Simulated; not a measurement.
**SiCO⁺, doublet: reading a ladder of total energies**

Geometry: that of the SiCO, triplet, kept fixed.

```yaml
atoms:
  - { symbol: O, position_ang: [0.0000, 0.0000, -1.3710] }
  - { symbol: C, position_ang: [0.0000, 0.0000, -0.2182] }
  - { symbol: Si, position_ang: [0.0000, 0.0000, 1.5892] }
```

Basis cc-pVDZ. Only valence electrons are correlated (noble-gas cores frozen), which leaves 13 electrons in 39 orbitals. R marks a restricted (for open shells ROHF) determinant, U an unrestricted one.

Full CI isn't at hand for all of this; UCCSDT(Q) serves as the reference, and is uncertain by the last step of the cluster series or more.

UCCSD has a T1 diagnostic of 0.026 and a largest doubles amplitude of 0.09.

Runs differ by some tens of microhartree through their thresholds and, for an open shell, their frozen cores, so steps under 0.03 kcal/mol mean nothing.

Here the R and U totals at CCSDT(Q) differ by 0.14 kcal/mol, a measure of how far such totals hang on the determinant and its frozen core.

```csv
level,total energy (hartree)
UHF,-401.313212
UMP2,-401.665052
UCCSD,-401.684547
UCCSD(T),-401.699857
UCCSDT,-401.700986
UCCSDT(Q),-401.702789
```

Q: What is the correlation energy at UCCSDT(Q), and what share of it do UMP2 and UCCSDT recover?

A: E(corr) = -401.702789 − (-401.313212) = -0.389577 hartree = -10.601 eV. UMP2: -0.351840 / -0.389577 = 90.31 %. UCCSDT: -0.387774 / -0.389577 = 99.54 %.

Q: By how many kcal/mol does UCCSD(T) miss UCCSDT(Q) (1 hartree = 627.509 kcal/mol), and which steps make up the rest?

A: -401.699857 − (-401.702789) = 0.002932 hartree = 1.84 kcal/mol. Steps: UCCSDT − UCCSD(T) = -0.71, UCCSDT(Q) − UCCSDT = -1.13 kcal/mol. Differences between like states or geometries often cancel part of this.

Run times: 119 timed runs behind this (inputs of 3 atoms) took 0.39 to 52 s of wall time each (median 4.1 s), on one thread of Arm Neoverse V1. For example: CCSD(T)/cc-pVDZ (14 runs), 0.84 to 7.5 s each; CCSDT(Q)/cc-pVDZ (14 runs), 13 to 52 s each. Launch command: `dft run in.yaml --threads 1 --pin off --events-out ev --progress --plain --max-ram 2393MiB`. Each time covers all that its run computed. The hosts were shared, and the program was a development build.
